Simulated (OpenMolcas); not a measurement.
**[CH3]− (SMILES [CH3-]): levels of theory compared**

Wanted: a comparison of 3 runs (M06-2X/STO-3G, PBE0/STO-3G, ACPF/STO-3G) of [CH3]−. 

The calculation is run with OpenMolcas 26.06.

1 further run of the same task is left out (set aside as unsound or not needed).

### Step 1. The system as given

The species is [CH3]− (4 atoms), meant as a singlet with charge -1. SMILES: `[CH3-]`. The C1–H2 distance was set to 1.433 Å, away from the relaxed value.

Bond lengths: C1–H3 1.147 Å, C1–H4 1.146 Å. Angles: H3–C1–H4 101.8°. A long bond or contact: C1–H2 1.433 Å.

### Step 2. A single-point energy at M06-2X/STO-3G (run 1)

coord.xyz

```xyz
4

C     -0.242668    -0.448661     0.254787
H      0.142150     0.916260     0.459990
H     -0.863138    -0.375481    -0.706793
H      0.732752    -0.911121    -0.131123
```

calc.input

```
&GATEWAY
  BASLIB=$CurrDir
  COORD=coord.xyz
  BASIS=STO-3G
  GROUP=NoSym

&SEWARD
  GRIDINPUT
  Grid=UltraFine
  End of Grid

&SCF
  CHARGE=-1
  KSDFT=M062X
  THRESHOLDS=1e-10 1e-07 1e-07 1e-05
  PRORBITALS=1 1
```

The basis set STO-3G is read from a file made from the Basis Set Exchange's data (not shown).

The run is started by

```console
$ export MOLCAS_MEM=1860
$ pymolcas calc.input > calc.log
```

What it wrote:

```text
--- Start Module: gateway ---
[...]
--- Stop Module: gateway /rc=_RC_ALL_IS_WELL_ ---
--- Start Module: seward ---
[...]
      Basis functions            8
--- Stop Module: seward /rc=_RC_ALL_IS_WELL_ ---
--- Start Module: scf ---
[...]
       Convergence after  12 Iterations
[...]
::    Total KS-DFT energy                             -39.1000580653
[...]
      Total spin, S                                     0.0000000000
[...]
      Total electronic charge=   10.000000
      Total            charge=   -1.000000
[...]
      Dipole Moment (debye):
      Origin of the operator (angstrom)=   -0.1930   -0.3832    0.1782
                   X=  2.7790E-01               Y= -3.0086E-01               Z= -1.0502E+00           Total=  1.1272E+00
      Center of Charge (angstrom)
[...]
--- Stop Module: scf /rc=_RC_ALL_IS_WELL_ ---
[...]
```

Wall time 4.2 s (1 thread of Arm Neoverse V1, shared host); peak memory 0.37 GiB.

### Step 3. The energy at PBE0/STO-3G (run 2)

coord.xyz is that of step 2.

calc.inp

```
&GATEWAY
  BasLib
  $CurrDir
  Coord
  coord.xyz
  Basis
  STO-3G
  Group
  NoSym

&SEWARD
  GridInput
  Grid=UltraFine
  End of Grid

&SCF
  Charge
  -1
  KSDFT
  PBE0
  Thresholds
  1e-10 1e-07 1e-07 1e-05
  PrOrbitals
  1 1
```

The basis set STO-3G is read from a file made from the Basis Set Exchange's data (not shown).

The run is started by

```console
$ export MOLCAS_MEM=1860
$ pymolcas calc.inp > calc.log
```

What it wrote:

```text
--- Start Module: gateway ---
[...]
--- Stop Module: gateway /rc=_RC_ALL_IS_WELL_ ---
--- Start Module: seward ---
[...]
      Basis functions            8
--- Stop Module: seward /rc=_RC_ALL_IS_WELL_ ---
--- Start Module: scf ---
[...]
       Convergence after  12 Iterations
[...]
::    Total KS-DFT energy                             -39.0576078987
[...]
      Total spin, S                                     0.0000000000
[...]
      Total electronic charge=   10.000000
      Total            charge=   -1.000000
[...]
      Dipole Moment (debye):
      Origin of the operator (angstrom)=   -0.1930   -0.3832    0.1782
                   X=  2.9611E-01               Y= -2.7444E-01               Z= -1.0760E+00           Total=  1.1493E+00
      Center of Charge (angstrom)
[...]
--- Stop Module: scf /rc=_RC_ALL_IS_WELL_ ---
[...]
```

It took 3.9 s on 1 thread of Arm Neoverse V1, shared host; peak memory 0.37 GiB.

### Step 4. The energy at ACPF/STO-3G (run 3)

coord.xyz is that of step 3.

calc.input

```
&gateway
baslib
$CurrDir
coord
coord.xyz
basis
STO-3G
group
NoSym
&seward
&scf
charge
-1
thresholds
1e-10 1e-07 1e-07 1e-05
prorbitals
1 1
&motra
frozen
1
&guga
electrons
8
spin
1
inactive
4
active
0
ciall
1
&cpf
acpf
```

The basis set STO-3G is read from a file made from the Basis Set Exchange's data (not shown).

The run is started by

```console
$ export MOLCAS_MEM=1860
$ pymolcas calc.input > calc.log
```

What it wrote:

```text
--- Start Module: gateway ---
[...]
--- Stop Module: gateway /rc=_RC_ALL_IS_WELL_ ---
[...]
      Basis functions            8
[...]
       Convergence after  13 Iterations
[...]
::    Total SCF energy                                -38.7909662208
[...]
      Total spin, S                                     0.0000000000
[...]
      *** WARNING: Default frozen orbitals is overwritten by user input.
      *** Default values:   1
[...]
--- Start Module: guga ---
[...]
--- Stop Module: guga /rc=_RC_ALL_IS_WELL_ ---
--- Start Module: cpf ---
[...]
      Active orbitals                            0       0
[...]
      Spin quantum number                      0.0
[...]
     FINAL ACPF ENERGY         -38.86767972
     FINAL CORRELATION ENERGY   -0.07671350  REFERENCE ENERGY     -38.79096622
[...]
      Title:  ACPF natural orbitals
[...]
      Total electronic charge=   10.000000
      Total            charge=   -1.000000
[...]
      Dipole Moment (debye):
      Origin of the operator (angstrom)=   -0.1930   -0.3832    0.1782
                   X=  2.8596E-01               Y= -2.2301E-01               Z= -1.0000E+00           Total=  1.0637E+00
      Quadrupole Moment (debye*angstrom):
[...]
--- Stop Module: cpf /rc=_RC_ALL_IS_WELL_ ---
[...]
```

It took 1.8 s on 1 thread of Arm Neoverse V1, shared host; peak memory 0.37 GiB.

### Step 5. The series

```
run          level  integration grid  frozen core orbitals  energy (Eh)  HOMO energy (eV)  LUMO energy (eV)  HOMO–LUMO gap (eV)  wall time
  1  M06-2X/STO-3G         UltraFine                     –   -39.100058              6.83             19.01               12.18      4.2 s
  2    PBE0/STO-3G         UltraFine                     –   -39.057608              8.49             17.85                9.36      3.9 s
  3    ACPF/STO-3G                 –                     1   -38.867680              3.72             23.42               19.69      1.8 s
```

### Step 6. Summary of results

| quantity | value |
| --- | --- |
| run 3: total energy | -38.86768 Eh |
| run 3: HOMO energy (Hartree–Fock orbitals) | 3.72 eV |
| run 3: LUMO energy (Hartree–Fock orbitals) | 23.42 eV |
| run 3: HOMO–LUMO gap (to an unbound level, set by the basis) | 19.69 eV |
| run 3: correlation energy (1 core orbital frozen) | -76.7 mEh |

Totals of different functionals can't be ranked against each other. In runs 1, 2, 3 the HOMO lies above zero, so the outermost electron may be held by the basis alone. In runs 1, 2, 3 the basis is minimal, so the values are rough. All runs together took 9.9 s, the longest 4.2 s.
